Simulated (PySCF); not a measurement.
**Structure elucidation problem**

The spectra below were simulated for a compound C4H7NO.

¹H NMR (500 MHz, computed): δ 8.22 (d, 1H), 3.94 (m, 1H), 3.65 (br, 1H), 0.79 (m, 2H), 0.24 (m, 2H).

¹³C{¹H} NMR (computed): δ 160.1 (CH), 23.4 (CH), 7.5 (CH2, 2C).

PySCF 2.14.0 with density-fitted response routines calculation with NMR shieldings at PBE0/pcSseg-1/GIAO and geometry from GFN2-xTB; no solvent, one computed conformer, non-relativistic, fast rotation and ring inversion assumed for equivalent nuclei.

Referencing at the same level of theory: TMS for ¹H and ¹³C.

Which candidate is it?
A. C=C/N=C\CO
B. C=C(C)NC=O
C. CO[C@@H](C)C#N
D. O=CNC1CC1
E. C=C(C)C(N)=O

Answers

D. 

- Rings plus π bonds: 2 (1 ring in the answer).
- 3 carbon signals for 4 carbons: some carbons are equivalent by symmetry or fast rotation.
- Carbon types of the structure: 2 × CH, 2 × CH2, leaving 1 H on heteroatoms.
- δC 160.1: amide carbonyl carbon; lone-pair donation from the attached heteroatom keeps it upfield of a ketone carbonyl.
- δC 23.4, 7.5: three-membered-ring carbon.
- δH 8.22: hydrogen on an amide carbonyl carbon.
- δH 3.94, 0.79, 0.24: hydrogen on a three-membered-ring carbon.
- δH 3.65: hydrogen on an amide-type nitrogen; labile proton, position sensitive to the medium.

The others: C=C(C)C(N)=O would give 4 carbon signals, not 3; C=C(C)NC=O would give 4 carbon signals, not 3; CO[C@@H](C)C#N would give 4 carbon signals, not 3; C=C/N=C\CO would give 4 carbon signals, not 3.

Exchangeable OH/NH protons stand at their gas-phase positions; hydrogen bonding in a real sample shifts them, mostly to higher δ. Amide-type NH protons are broadened by 14N but still split neighbouring CH signals. Shifts are as computed. Against solution values, carbons near 30 ppm lie about +3 ppm off and those near 130 ppm about +5 ppm (rms about the fit 2.1 ppm; single classes can miss by 10 ppm). Of 1328 compounds with measured shifts, 309 miss one by over three times the rms of a fit or turn the order of signals round; such compounds aren't used in these exercises. Signals without a measured value on file couldn't be tested in this way; 1H shifts scatter by 0.2 ppm about their fit, and single ones miss by 0.5 ppm. Hydrogen bonding in solution deshields acid and N–H amide carbonyl carbons by as much as 10 ppm beyond these values. No couplings were computed; multiplicities are counted from neighbouring protons, with m where these are inequivalent, close in shift, in a saturated or five-membered ring or joined by F or P, and br s for small geminal =CH2 splittings.

Timing: 5 timed runs behind this (PBE0/pcSseg-1 NMR shielding; inputs of 13 atoms) took 10 to 28 s of wall time each (median 12 s), on one thread of various Arm Neoverse and Intel Xeon processors (where recorded). Some hosts were shared, so the times are rough.
